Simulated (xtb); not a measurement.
C₂H₆, triplet, at the geometry of the source list (a higher spin typed on purpose: for a closed-shell molecule this is an excited state). Base run: GFN0-xTB (xtb).

The xtb input:
```
$ xtb mol.xyz --gfn 0 --uhf 2 --json

# file mol.xyz
8

C     -0.75270000     0.10480000    -0.01340000
C      0.75270000    -0.10480000     0.01340000
H     -1.21990000    -0.55900000    -0.73750000
H     -0.99280000     1.13000000    -0.28650000
H     -1.18600000    -0.09780000     0.96360000
H      0.99280000    -1.13000000     0.28650000
H      1.21990000     0.55900000     0.73750000
H      1.18600000     0.09780000    -0.96360000
```

Each row names what was changed in the base input (with any setting that the change needs).

```json
[
 {"change": "base", "ΔE vs base (kJ/mol)": "0.00"},
 {"change": "acc = 1000", "ΔE vs base (kJ/mol)": "0.00"},
 {"change": "etemp = 10", "ΔE vs base (kJ/mol)": "3.34"},
 {"change": "etemp = 1000", "ΔE vs base (kJ/mol)": "-8.78"}
]
```
